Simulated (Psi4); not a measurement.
**LiO (SMILES [Li][O]): UMP2/cc-pVDZ (density fitting, density fitting for correlation, sweep point 1)**

Aim: the energy change on altering one bond length of LiO at UMP2/cc-pVDZ (density fitting, density fitting for correlation, sweep point 1), from 2 runs. 

The results are computed with Psi4 1.11.

## Step 1: The system as given

The species is LiO (2 atoms), meant as a doublet with charge 0. As SMILES, `[Li][O]`. The shape comes from GFN2-xTB, which is rough for such elements, and wasn't checked as a minimum.

Bond lengths: Li1–O2 1.566 Å.

## Step 2: The energy at UMP2/cc-pVDZ (density fitting, density fitting for correlation, sweep point 1)

The input, job.dat:

```
memory 1600 mb

molecule geom {
  0 2
  Li     0.000000     0.000000     0.000000
  O      0.000000     0.000000     1.565800
  symmetry c1
}

set {
  basis           cc-pVDZ
  reference       uhf
  puream          true
  scf_type        df
  num_frozen_docc 1
  maxiter         100
}

energy("mp2")
```

Launch:

```console
psi4 -n 1 job.dat job.out
```

job.out:

```text
[...]
  Running in c1 symmetry.
[...]
  Nuclear repulsion =    8.111031457453059
[...]
  Multiplicity = 2
[...]
  Nalpha       = 6
  Nbeta        = 5
[...]
    Number of basis functions: 28
[...]
   @DF-UHF iter   1:   -82.21447271164999   -9.37257e-01   1.27062e-02 DIIS/ADIIS
[...]
   @DF-UHF iter  12:   -82.27660496890024   -1.91847e-12   7.26498e-09 DIIS
[...]
   @S^2 Observed:                7.566211782E-01
[...]
    Orbital Energies [Eh]
    ---------------------
    Alpha Occupied:
       1A    -20.475074     2A     -2.436602     3A     -1.183503
       4A     -0.496250     5A     -0.429632     6A     -0.406729
    Alpha Virtual:
       7A     -0.001244     8A      0.047925     9A      0.052006
      10A      0.086265    11A      0.156975    12A      0.189097
      13A      0.195298    14A      0.293622    15A      0.336103
      16A      0.336461    17A      0.394968    18A      0.412966
      19A      0.503191    20A      1.402224    21A      1.430156
      22A      1.488725    23A      2.156788    24A      2.980932
      25A      3.012528    26A      3.016076    27A      3.050384
[...]
  @DF-UHF Final Energy:   -82.27660496890024
   => Energetics <=
    Nuclear Repulsion Energy =              8.1110314574530591
    One-Electron Energy =                -130.7137647596256329
    Two-Electron Energy =                  40.3261283332723153
    Total Energy =                        -82.2766049689002443
  UHF NO Occupations:
  HONO-2 :    4  A 1.9989158
  HONO-1 :    5  A 1.9981429
[...]
 Multipole Moments:
 ------------------------------------------------------------------------------------
     Multipole            Electronic (a.u.)      Nuclear  (a.u.)        Total (a.u.)
 ------------------------------------------------------------------------------------
 L = 1.  Multiply by 2.5417464519 to convert [e a0] to [Debye]
 Dipole X            :          0.0000000            0.0000000            0.0000000
 Dipole Y            :         -0.0000000            0.0000000           -0.0000000
 Dipole Z            :         -3.5478127            1.0471304           -2.5006823
 Magnitude           :                                                    2.5006823
[...]
```

It took 2.4 s on 1 thread of Intel Xeon Platinum 8259CL at 2.50GHz (Skylake/Cascade Lake), shared host; peak memory 0.2 GiB.

## Step 3: The distorted shape

The input, input.inp:

```
memory 1600 MB

molecule {
  0 2
  Li     0.000000     0.000000    -0.313200
  O      0.000000     0.000000     1.565800
  symmetry c1
}

set {
  basis           cc-pVDZ
  reference       uhf
  puream          true
  scf_type        df
  num_frozen_docc 1
  maxiter         100
}

energy('mp2')
print_variables()
```

Launch:

```console
psi4 -n 1 input.inp input.out
```

input.out:

```text
[...]
  Running in c1 symmetry.
[...]
  Nuclear repulsion =    6.759048992059605
[...]
  Multiplicity = 2
[...]
  Nalpha       = 6
  Nbeta        = 5
[...]
    Number of basis functions: 28
[...]
   @DF-UHF iter   1:   -82.21673974294436   -9.70868e-01   1.21465e-02 DIIS/ADIIS
[...]
   @DF-UHF iter  13:   -82.27743471959144   -2.27374e-13   3.91068e-09 DIIS
[...]
   @S^2 Observed:                7.592087542E-01
[...]
    Orbital Energies [Eh]
    ---------------------
    Alpha Occupied:
       1A    -20.464147     2A     -2.471163     3A     -1.153496
       4A     -0.471186     5A     -0.397991     6A     -0.380857
    Alpha Virtual:
       7A     -0.008833     8A      0.043672     9A      0.047494
      10A      0.087141    11A      0.147879    12A      0.173074
      13A      0.177037    14A      0.273273    15A      0.328603
      16A      0.328742    17A      0.379734    18A      0.394338
      19A      0.499233    20A      1.384451    21A      1.394797
      22A      1.443941    23A      2.142814    24A      3.012352
      25A      3.034910    26A      3.046784    27A      3.087321
[...]
  @DF-UHF Final Energy:   -82.27743471959144
   => Energetics <=
    Nuclear Repulsion Energy =              6.7590489920596051
    One-Electron Energy =                -128.1791778386098599
    Two-Electron Energy =                  39.1426941269588156
    Total Energy =                        -82.2774347195914402
  UHF NO Occupations:
  HONO-2 :    4  A 1.9984164
  HONO-1 :    5  A 1.9977934
[...]
 Multipole Moments:
 ------------------------------------------------------------------------------------
     Multipole            Electronic (a.u.)      Nuclear  (a.u.)        Total (a.u.)
 ------------------------------------------------------------------------------------
 L = 1.  Multiply by 2.5417464519 to convert [e a0] to [Debye]
 Dipole X            :          0.0000000            0.0000000            0.0000000
 Dipole Y            :         -0.0000000            0.0000000           -0.0000000
 Dipole Z            :         -4.1734516            1.2565832           -2.9168683
 Magnitude           :                                                    2.9168683
[...]
```

Run time: 2.5 s. Hardware: 1 thread of Intel Xeon Platinum 8259CL at 2.50GHz (Skylake/Cascade Lake), shared host; peak memory 0.2 GiB.

## Step 4: What came out

Level: UMP2/cc-pVDZ (density fitting, density fitting for correlation, sweep point 1), 1 core orbital frozen.

| quantity | value |
| --- | --- |
| first shape: total energy | -82.43009 Eh |
| first shape: HOMO energy (Hartree–Fock orbitals) (highest over α and β) | -9.62 eV |
| first shape: LUMO energy (Hartree–Fock orbitals) (lowest over α and β) | -0.03 eV |
| first shape: correlation energy (1 core orbital frozen) | -153.5 mEh |
| first shape: ⟨S²⟩ of the reference determinant | 0.757 |
| distorted shape: total energy | -82.43332 Eh |
| distorted shape: HOMO energy (Hartree–Fock orbitals) (highest over α and β) | -8.84 eV |
| distorted shape: LUMO energy (Hartree–Fock orbitals) (lowest over α and β) | -0.24 eV |
| distorted shape: correlation energy (1 core orbital frozen) | -155.9 mEh |
| distorted shape: ⟨S²⟩ of the reference determinant | 0.759 |
| energy change with the Li1–O2 bond stretched from 1.566 to 1.879 Å | -0.088 eV |

With the Li1–O2 bond stretched from 1.566 to 1.879 Å the energy falls by 0.09 eV (2.0 kcal/mol). The first shape isn't relaxed at this level, so the change isn't measured from a minimum.
